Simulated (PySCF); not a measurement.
**One shape, several levels: NO2 (nitrogen dioxide)**

Aim: a comparison of 6 runs (UHF/3-21G, U-wB97X/cc-pVTZ, UB2PLYP/cc-pVTZ, UCAM-B3LYP/cc-pVTZ, USCS-MP2/cc-pVTZ, UCCSD(T)/cc-pVTZ) of NO2 (nitrogen dioxide). The job is set up through a Python script.

Program for the calculation: PySCF 2.14.0.

3 further runs of the same task are left out: 3 set aside as unsound or not needed. Runs told in other sessions of the task aren't counted.

## Step 1: The structure to begin with

The species is NO2 (3 atoms), meant as a doublet with charge 0. SMILES: `[O]N=O`. One bond was lengthened or shortened from a relaxed shape.

Bond lengths: O1–N2 1.181 Å, N2–O3 1.535 Å. Angles: O1–N2–O3 137.9°.

## Step 2: The energy at UHF/3-21G (run 1)

job.py reads:

```python
from pyscf import gto

mol = gto.Mole()
mol.atom = '''
O      0.113467    -1.425172    -0.088049
N     -0.336103    -0.341162    -0.219399
O      0.046180     1.100790     0.141070
'''
mol.verbose = 4
mol.basis = '3-21g'
mol.max_memory = 1860
mol.spin = 1
mol.build()

mf = mol.UHF()
mf.conv_tol = 1e-10
mf.kernel()
if not mf.converged:
    mf = mf.newton().run(mf.mo_coeff, mf.mo_occ)

etot = mf.e_tot
print(f'total energy: {etot:.8f} hartree')
```

On the command line:

```sh
$ OMP_NUM_THREADS=1 python job.py
```

Log:

```text
PySCF version 2.14.0

[INPUT] num. atoms = 3
[INPUT] num. electrons = 23
[INPUT] charge = 0
[INPUT] spin (= nelec alpha-beta = 2S) = 1
[INPUT] symmetry False subgroup None
[INPUT] Mole.unit = angstrom
[INPUT] Symbol           X                Y                Z      unit          X                Y                Z       unit  Magmom
[INPUT]  1 O      0.113467000000  -1.425172000000  -0.088049000000 AA    0.214421554176  -2.693184760399  -0.166388495542 Bohr   0.0
[INPUT]  2 N     -0.336103000000  -0.341162000000  -0.219399000000 AA   -0.635142619645  -0.644702744109  -0.414604022003 Bohr   0.0
[INPUT]  3 O      0.046180000000   1.100790000000   0.141070000000 AA    0.087267552432   2.080191620660   0.266583664392 Bohr   0.0

[... 105 lines left out ...]
SCF not converged.
SCF energy = -202.819588673917 after 50 cycles  <S^2> = 0.98274927  2S+1 = 2.2205849
[... 46 lines left out ...]
converged SCF energy = -202.823068677562  <S^2> = 1.1928405  2S+1 = 2.4023659
total energy: -202.82306868 hartree
```

Run time: 1.1 s. Hardware: 1 thread of Intel Xeon Platinum 8259CL at 2.50GHz (Skylake/Cascade Lake), shared host; peak memory 0.12 GiB.

## Step 3: A single-point energy at U-wB97X/cc-pVTZ (run 2)

job.py reads:

```python
from pyscf import gto, dft

mol = gto.M(
    atom='''
O      0.113467    -1.425172    -0.088049
N     -0.336103    -0.341162    -0.219399
O      0.046180     1.100790     0.141070
''',
    max_memory=1860,
    verbose=4,
    spin=1,
    basis='cc-pvtz',
)

ks = dft.UKS(mol)
ks.xc = 'wb97x'
ks.grids.level = 5
ks.conv_tol = 1e-10
ks.kernel()
if not ks.converged:
    ks = ks.newton().run(ks.mo_coeff, ks.mo_occ)

e_tot = ks.e_tot
print('E = %.10f Eh' % e_tot)
```

On the command line:

```sh
$ OMP_NUM_THREADS=1 python job.py
```

Log:

```text
PySCF version 2.14.0

[INPUT] num. atoms = 3
[INPUT] num. electrons = 23
[INPUT] charge = 0
[INPUT] spin (= nelec alpha-beta = 2S) = 1
[INPUT] symmetry False subgroup None
[INPUT] Mole.unit = angstrom
[INPUT] Symbol           X                Y                Z      unit          X                Y                Z       unit  Magmom
[INPUT]  1 O      0.113467000000  -1.425172000000  -0.088049000000 AA    0.214421554176  -2.693184760399  -0.166388495542 Bohr   0.0
[INPUT]  2 N     -0.336103000000  -0.341162000000  -0.219399000000 AA   -0.635142619645  -0.644702744109  -0.414604022003 Bohr   0.0
[INPUT]  3 O      0.046180000000   1.100790000000   0.141070000000 AA    0.087267552432   2.080191620660   0.266583664392 Bohr   0.0

[... 40 lines left out ...]
WARN: HOMO -0.232512199813192 >= LUMO -0.232512199813193
[... 94 lines left out ...]
converged SCF energy = -205.027531651268  <S^2> = 0.77510461  2S+1 = 2.024949
E = -205.0275316513 Eh
```

It took 39 s on 1 thread of Intel Xeon Platinum 8259CL at 2.50GHz (Skylake/Cascade Lake), shared host; peak memory 0.44 GiB.

Run 3 isn't shown in full; the table further down has it.

## Step 4: The energy at UCAM-B3LYP/cc-pVTZ (run 4)

run.py reads:

```python
from pyscf import gto, dft

molecule = gto.M(
    atom=[
    ('O', (0.113467, -1.425172, -0.088049)),
    ('N', (-0.336103, -0.341162, -0.219399)),
    ('O', (0.046180, 1.100790, 0.141070)),
],
    basis='cc-pvtz',
    verbose=3,
    spin=1,
    max_memory=1860,
)

mf = dft.UKS(molecule)
mf.xc = 'cam-b3lyp'
mf.grids.level = 5
mf.conv_tol = 1e-10
mf.kernel()
if not mf.converged:
    mf = mf.newton().run(mf.mo_coeff, mf.mo_occ)

e_tot = mf.e_tot
print('E = %.10f Eh' % e_tot)
```

On the command line:

```sh
$ OMP_NUM_THREADS=1 python run.py
```

Log:

```text
WARN: HOMO -0.239422489849344 >= LUMO -0.239422489849346

converged SCF energy = -205.016193390783  <S^2> = 0.77647171  2S+1 = 2.0262988
E = -205.0161933908 Eh
```

Wall time 40 s (1 thread of Intel Xeon Platinum 8259CL at 2.50GHz (Skylake/Cascade Lake), shared host); peak memory 0.44 GiB.

Run 5 isn't shown in full; the table further down has it.

## Step 5: A single-point energy at UCCSD(T)/cc-pVTZ (run 6)

geometry.xyz reads:

```xyz
3

O      0.113467    -1.425172    -0.088049
N     -0.336103    -0.341162    -0.219399
O      0.046180     1.100790     0.141070
```

input.py reads:

```python
from pyscf import gto, scf, cc

system = gto.M(
    atom='geometry.xyz',
    charge=0,
    spin=1,
    max_memory=1860,
    verbose=3,
    basis='cc-pvtz',
)

hf = scf.UHF(system)
hf.conv_tol = 1e-10
hf.kernel()
if not hf.converged:
    hf = hf.newton().run(hf.mo_coeff, hf.mo_occ)

mycc = cc.CCSD(hf, frozen=3)
mycc.kernel()
e_t = mycc.ccsd_t()
e_tot = mycc.e_tot + e_t
print('E = %.10f Eh' % e_tot)
```

On the command line:

```sh
$ OMP_NUM_THREADS=1 python input.py
```

Log:

```text
SCF not converged.
SCF energy = -204.040661313726 after 50 cycles  <S^2> = 0.97715306  2S+1 = 2.2155388
converged SCF energy = -204.042527573549  <S^2> = 1.1176353  2S+1 = 2.3389188
E(UCCSD) = -204.6995374981709  E_corr = -0.6570099246218769
UCCSD(T) correction = -0.0409237650978047
E = -204.7404612633 Eh
```

Run time: 2.2 min. Hardware: 1 thread of Intel Xeon Platinum 8259CL at 2.50GHz (Skylake/Cascade Lake), shared host; peak memory 2.6 GiB.

## Step 6: The series

```csv
run,level,integration grid,frozen core orbitals,energy (Eh),dipole moment (D) of the reference,HOMO energy (eV),LUMO energy (eV),wall time
1,UHF/3-21G,–,–,-202.823069,0.83,-12.83,1.88,1.1 s
2,U-wB97X/cc-pVTZ,5,–,-205.027532,1.42,-11.44,-1.98,39 s
3,UB2PLYP/cc-pVTZ,5,3,-204.965306,1.33,-10.53,-2.28,29 s
4,UCAM-B3LYP/cc-pVTZ,5,–,-205.016193,1.37,-10.53,-3.12,40 s
5,USCS-MP2/cc-pVTZ,–,3,-204.643218,1.20,-13.16,1.53,11 s
6,UCCSD(T)/cc-pVTZ,–,3,-204.740461,1.20,-13.16,1.53,2.2 min
```

## Step 7: Summary of results

```
                                                         quantity          value
                                              run 6: total energy  -204.74046 Eh
                      run 6: dipole moment (Hartree–Fock density)         1.20 D
run 6: HOMO energy (Hartree–Fock orbitals) (highest over α and β)      -13.16 eV
 run 6: LUMO energy (Hartree–Fock orbitals) (lowest over α and β)        1.53 eV
               run 6: correlation energy (3 core orbitals frozen)     -697.9 mEh
                                            run 6: (T) correction     -40.92 mEh
                         run 6: ⟨S²⟩ of the reference determinant          1.118
                                             run 6: T1 diagnostic          0.072
```

Over runs 1, 2, 3, 4 the dipole moment (its size) runs from 0.83 D (UHF/3-21G) to 1.42 D (U-wB97X/cc-pVTZ). The two ends differ in method and basis. Totals of different functionals can't be ranked against each other. Spin contamination of the reference: run 1 ⟨S²⟩ = 1.19, run 5 ⟨S²⟩ = 1.12, run 6 ⟨S²⟩ = 1.12. All runs together took 4.2 min, the longest 2.2 min.
